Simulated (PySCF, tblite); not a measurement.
Compound: C₅H₉N.
Bonds: C1–C2 (triple), C2–C3, C3–N4, N4–C5, C5–C6. Hydrogens: H7 on C1; H8, H9 on C3; H10 on N4; H11, H12 on C5; H13, H14, H15 on C6.

Computed with GFN2-xTB (tblite), gas phase: nudged elastic band of 9 images (0 to 8), spring 0.2 eV/Å², climbing image at the end, force threshold 0.05 eV/Å. No saddle search or frequency run followed, so the top image need not be a first-order saddle, and its height can exceed the method's true barrier by a kcal/mol or more.

Path: rotation about C5–N4 (sp3 carbon bound to nitrogen, secondary amine nitrogen), followed by the dihedral C6–C5–N4–C3.

Image 0 (start, dihedral 179°):
```
atom  x, y, z in Å
C1      3.397    0.540   -0.818
C2      2.401   -0.044   -0.504
C3      1.184   -0.714   -0.086
N4      0.039    0.173   -0.209
C5     -1.187   -0.406    0.303
C6     -2.335    0.582    0.156
H7      4.274    1.034   -1.111
H8      1.326   -1.086    0.950
H9      1.010   -1.582   -0.734
H10     0.233    1.052    0.265
H11    -1.396   -1.305   -0.288
H12    -1.096   -0.717    1.361
H13    -2.160    1.465    0.767
H14    -2.423    0.892   -0.881
H15    -3.270    0.124    0.470
```

Image 8 (end, +0.034 eV, dihedral -73°):
```
atom  x, y, z in Å
C1      3.368    0.443   -0.759
C2      2.225    0.098   -0.685
C3      0.845   -0.325   -0.549
N4      0.197    0.372    0.554
C5     -1.102   -0.169    0.906
C6     -2.151    0.179   -0.145
H7      4.369    0.745   -0.849
H8      0.827   -1.426   -0.420
H9      0.310   -0.081   -1.473
H10     0.811    0.356    1.363
H11    -1.074   -1.267    1.043
H12    -1.391    0.281    1.859
H13    -2.114    1.244   -0.360
H14    -1.982   -0.368   -1.069
H15    -3.142   -0.073    0.223
```

**Question.** What do the inner images look like?

**Answer.** 
Image 1: +0.012 eV, dihedral -168°
```
atom  x, y, z in Å
C1      3.404    0.536   -0.816
C2      2.392   -0.038   -0.538
C3      1.169   -0.710   -0.144
N4      0.049    0.216   -0.114
C5     -1.177   -0.374    0.385
C6     -2.348    0.561    0.117
H7      4.296    1.022   -1.080
H8      1.343   -1.210    0.831
H9      0.933   -1.486   -0.884
H10     0.291    1.037    0.433
H11    -1.333   -1.315   -0.151
H12    -1.124   -0.612    1.464
H13    -2.216    1.502    0.646
H14    -2.402    0.773   -0.947
H15    -3.281    0.105    0.438
```

Image 2: +0.044 eV, dihedral -155°
```
atom  x, y, z in Å
C1      3.403    0.531   -0.820
C2      2.378   -0.033   -0.568
C3      1.144   -0.701   -0.202
N4      0.069    0.257   -0.004
C5     -1.165   -0.337    0.475
C6     -2.349    0.534    0.071
H7      4.305    1.010   -1.062
H8      1.340   -1.328    0.691
H9      0.841   -1.364   -1.022
H10     0.372    1.003    0.615
H11    -1.270   -1.319    0.006
H12    -1.167   -0.491    1.568
H13    -2.275    1.518    0.526
H14    -2.349    0.657   -1.009
H15    -3.284    0.071    0.377
```

Image 3: +0.082 eV, dihedral -141°
```
atom  x, y, z in Å
C1      3.399    0.525   -0.824
C2      2.359   -0.022   -0.599
C3      1.110   -0.678   -0.261
N4      0.093    0.290    0.109
C5     -1.156   -0.302    0.562
C6     -2.337    0.499    0.023
H7      4.312    0.992   -1.044
H8      1.315   -1.421    0.536
H9      0.741   -1.218   -1.142
H10     0.459    0.944    0.792
H11    -1.217   -1.323    0.174
H12    -1.215   -0.364    1.660
H13    -2.312    1.517    0.401
H14    -2.279    0.536   -1.061
H15    -3.275    0.034    0.314
```

Image 4 (top): +0.106 eV, dihedral -126°
```
atom  x, y, z in Å
C1      3.389    0.517   -0.827
C2      2.332   -0.006   -0.629
C3      1.066   -0.642   -0.318
N4      0.118    0.317    0.222
C5     -1.146   -0.270    0.644
C6     -2.311    0.456   -0.025
H7      4.316    0.968   -1.026
H8      1.265   -1.487    0.372
H9      0.633   -1.049   -1.240
H10     0.548    0.858    0.963
H11    -1.172   -1.325    0.351
H12    -1.266   -0.230    1.734
H13    -2.325    1.500    0.273
H14    -2.196    0.410   -1.105
H15    -3.255   -0.008    0.251
```

Image 5: +0.103 eV, dihedral -113°
```
atom  x, y, z in Å
C1      3.376    0.509   -0.829
C2      2.301    0.014   -0.656
C3      1.015   -0.592   -0.370
N4      0.142    0.337    0.326
C5     -1.136   -0.241    0.718
C6     -2.274    0.406   -0.069
H7      4.316    0.937   -1.009
H8      1.193   -1.522    0.209
H9      0.527   -0.868   -1.312
H10     0.630    0.749    1.112
H11    -1.138   -1.323    0.526
H12    -1.312   -0.099    1.789
H13    -2.317    1.470    0.148
H14    -2.104    0.283   -1.136
H15    -3.224   -0.051    0.194
```

Image 6: +0.078 eV, dihedral -99°
```
atom  x, y, z in Å
C1      3.359    0.497   -0.830
C2      2.265    0.038   -0.677
C3      0.957   -0.529   -0.416
N4      0.164    0.352    0.425
C5     -1.125   -0.214    0.789
C6     -2.224    0.349   -0.110
H7      4.315    0.897   -0.993
H8      1.097   -1.531    0.041
H9      0.423   -0.663   -1.364
H10     0.703    0.619    1.241
H11    -1.112   -1.312    0.703
H12    -1.353    0.033    1.829
H13    -2.286    1.426    0.017
H14    -2.003    0.143   -1.154
H15    -3.183   -0.097    0.141
```

Image 7: +0.051 eV, dihedral -85°
```
atom  x, y, z in Å
C1      3.342    0.480   -0.830
C2      2.228    0.065   -0.691
C3      0.895   -0.450   -0.458
N4      0.186    0.360    0.520
C5     -1.116   -0.186    0.858
C6     -2.166    0.283   -0.145
H7      4.314    0.845   -0.978
H8      0.975   -1.511   -0.141
H9      0.331   -0.423   -1.397
H10     0.765    0.469    1.347
H11    -1.098   -1.291    0.882
H12    -1.392    0.165    1.855
H13    -2.234    1.367   -0.125
H14    -1.897   -0.021   -1.154
H15    -3.136   -0.143    0.098
```

The largest changes of bonds and angles from start to top: C5–H12 1.107 → 1.098 Å, N4–C5 1.449 → 1.456 Å, C5–C6 1.522 → 1.527 Å, N4–H10 1.017 → 1.013 Å, N4–C5–H11 107.4 → 109.4°, C5–N4–H10 110.0 → 111.8°, C3–N4–C5 113.1 → 114.1°. GFN2-xTB torsional profiles can miss by a kcal/mol or more and can put conformers in the wrong order.

**Question.** What do single points at PBE0/pcSseg-1 (PySCF, no dispersion term) give on some images?

**Answer.** 
```
image  GFN2-xTB E (eV)  DFT E (eV)  HOMO (eV)  LUMO (eV)  dipole (D)
    0            0.000       0.000      -6.60       0.98        1.24
    2            0.044       0.053      -6.51       0.95        1.21
    4            0.106       0.127      -6.44       0.95        1.26
    6            0.078       0.087      -6.54       0.97        1.26
    8            0.034       0.040      -6.60       0.99        1.18
```

Energies count from image 0 at each level. At the GFN2-xTB top the DFT energy is 2.9 kcal/mol against 2.4; the geometries weren't optimised at the DFT level.

The cost below is that of the whole band run. The run took 2.6 s of wall time on an Intel Xeon Platinum 8375C at 2.90 GHz with one thread, shared host, and the process peaked at 0.18 GiB of memory.
